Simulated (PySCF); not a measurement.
Species: C5H8Cl (doublet state).
Atom-mapped SMILES: `[CH2:1]/[C:2]([CH3:3])=[CH:4]/[CH2:5][Cl:6]` (hydrogens: H7, H8 on C1; H9, H10, H11 on C3; H12 on C4; H13, H14 on C5)

Structure used (GFN2-xTB), in Å, numbered top down from 1:
```
atom  x, y, z in Å
C1     1.6814   -0.9732    0.6328
C2     0.6204   -0.2183    0.2128
C3     0.5591    1.2422    0.5598
C4    -0.4051   -0.7907   -0.5381
C5    -1.5895   -0.0707   -1.0007
Cl6   -2.8500   -0.0059    0.3473
H7     1.7502   -2.0200    0.3960
H8     2.4800   -0.5485    1.2132
H9    -0.3773    1.4701    1.0644
H10    1.3832    1.5153    1.2124
H11    0.6173    1.8516   -0.3412
H12   -0.3708   -1.8538   -0.7227
H13   -2.0973   -0.5727   -1.8204
H14   -1.4023    0.9740   -1.2378
```

The hyperfine couplings belong to this conformer and change with its torsions.

Method used: PySCF 2.14.0, UKS B3LYP, pcH-1 on C Cl H, non-relativistic, mean-field spin-orbit, GIAO. The structure is a single GFN2-xTB conformer in the gas phase; no vibrational or solvent corrections. A GFN2-xTB geometry isn't a minimum of the functional, and hyperfine couplings can be far from their values at a DFT geometry. No stability test was run, so a lower SCF solution isn't excluded. ⟨S²⟩ is 0.776 where a pure state has 0.75.

Match the computed a_iso(13C) values +57.3, +48.7, -45.9, -8.1, +5.1 MHz with the sites C1; C2; C3; C4; C5.

```
site  a_iso (MHz)  ρ(0) (bohr⁻³)                 position  distance from C4 (Å)  spin population  largest |T| (MHz)
  C1        +48.7        +0.0434         a main spin site                  2.40            +0.61               91.4
  C2        -45.9        -0.0408           1 bond from C1                  1.39            -0.25               28.2
  C3         +5.1        +0.0046          2 bonds from C1                  2.50            +0.02                1.1
  C4        +57.3        +0.0510  largest spin population                  0.00            +0.66              104.9
  C5         -8.1        -0.0071           1 bond from C4                  1.46            -0.04                2.9
```

Match the computed a_iso(1H) values -40.1, -37.9, -35.7, +15.1, -11.4 MHz (means over equivalent nuclei) with the sites H7; H8; H9/H10/H11; H12; H13/H14.

| site | a_iso (MHz) | ρ(0) (bohr⁻³) | position | distance from C4 (Å) | bound to | spin population there | largest \|T\| (MHz) |
| --- | --- | --- | --- | --- | --- | --- | --- |
| H7 | -35.7 | -0.0080 | 1 bond from C1 | 2.65 | C1 | +0.61 | 20.8 |
| H8 | -37.9 | -0.0085 | 1 bond from C1 | 3.38 | C1 | +0.61 | 23.2 |
| H9/H10/H11 | -11.4 | -0.0025 | 3 bonds from C4 | 3.00 | C3 | +0.02 | 3.1 |
| H12 | -40.1 | -0.0090 | 1 bond from C4 | 1.08 | C4 | +0.66 | 24.0 |
| H13/H14 | +15.1 | +0.0034 | 2 bonds from C4 | 2.14 | C5 | -0.04 | 6.2 |

ρ(0) is the spin density at the nucleus and T the dipolar tensor; a_iso includes a spin–orbit part; entries for several nuclei are means. The largest Mulliken spin populations are on C4 (+0.66), C1 (+0.61), C2 (-0.25) and Cl6 (+0.09). The positive populations add up to 1.39 and the negative ones to -0.39, together 2S = 1. The angles at C4 add up to 359.8°, so it is planar; its axial dipolar tensor and the negative coupling of its proton fit spin in a p orbital normal to that plane. Main spin sites, with 60 % or more of the largest population: C1, C4; positions count bonds from the nearest.

Nuclei that the bonding pattern makes equivalent are averaged, as if the motion that swaps them (rotation, inversion, ring flip) were fast. H7 and H8 aren't averaged: C1 is flat or nearly so (angle sum 360°), and its turn about the short C1–C2 bond (1.37 Å) is taken as slow. The three 1H nuclei of mean -11.4 MHz run from -17.3 to -2.0 MHz in the frozen geometry. The 1H value of +15.1 MHz is a mean of couplings from 10.0 to 20.2 MHz in this one geometry, not an average over conformers.

The PySCF run behind this (14 atoms in its input) took 44 s of wall time on one thread of Arm Neoverse V2, with a peak memory of 0.87 GiB. The host was shared with other jobs, which can slow a run.
